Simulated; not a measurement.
**Scan of [CH$_{3}$···H···S], triplet**

Starting geometry:

```xyz
6

C    -1.8863    0.0000    0.0000
H    -2.2495    1.0273    0.0000
H    -2.2495   -0.5137    0.8897
H    -2.2495   -0.5137   -0.8897
H    -0.7967    0.0000    0.0000
S     0.9437    0.0000    0.0000
```

From there H5 is moved from one fragment to the other while all else, the fragments' distance too, stays fixed; atoms are numbered as listed. Energies are in kJ/mol, counted from the starting geometry at the same level.

Basis cc-pVDZ. Only valence electrons are correlated (noble-gas cores frozen). Prefix R: restricted or restricted open-shell reference; prefix U: unrestricted.

For open shells CISD is restricted-active-space CI with the open shells as a complete middle space.

Full CI isn't at hand for all of this; UCCSDT(Q) serves as the reference, and is uncertain by about the last step of the cluster series. The frozen core follows each run's orbitals, which can shift R against U totals by a few meV.

```csv
distance C1-H5 (Å),UCCSDT(Q),error CISD,error RCCSD(T),error BCCD(T),error RCCSDT,error UCCSDT,error RCCSDT(Q)
1.013,9.2,-2.8,-0.1,-0.1,-0.1,-0.1,0.0
1.090,0.0,0.0,0.0,0.0,0.0,0.0,0.0
1.141,5.1,2.1,0.1,0.1,0.1,0.0,0.0
1.193,15.8,4.3,0.2,0.2,0.1,0.1,0.0
1.244,29.4,6.4,0.3,0.4,0.2,0.2,0.0
1.296,44.4,8.0,0.4,0.5,0.2,0.2,0.0
1.347,58.9,8.9,0.5,0.6,0.3,0.2,0.0
1.399,73.0,9.1,0.6,0.6,0.3,0.2,0.0
1.450,86.5,7.9,0.6,0.6,0.2,0.2,0.0
```

Errors are those of relative energies. In total energy the starting point itself misses UCCSDT(Q) by: CISD 86.1, RCCSD(T) 2.8, BCCD(T) 2.8, RCCSDT 0.9, UCCSDT 0.9, RCCSDT(Q) 0.0 kJ/mol.

Spread of the error over the points with a reference, to 1.450 Å (largest less smallest): RCCSDT(Q) 0.0, UCCSDT 0.3, RCCSDT 0.3, RCCSD(T) 0.8, BCCD(T) 0.8, CISD 11.9 kJ/mol.

Cost: 160 timed runs behind this (inputs of 6 atoms; 2 unconverged or failed) lasted 1.3 s to 3 min of wall time each (median 14 s), on one thread of Arm Neoverse V1. Of these: BCCD(T)/cc-pVDZ (9 runs), 4.7 to 6 s each; CCSD(T)/cc-pVDZ (18 runs), 3.7 to 17 s each; CCSDT(Q)/cc-pVDZ (18 runs), 66 to 88 s each. Launch command: `dft run in.yaml --threads 1 --pin off --events-out ev --progress --plain --max-ram 2393MiB`. Each time covers all that its run computed. The hosts were shared with other jobs. The program was a development build.
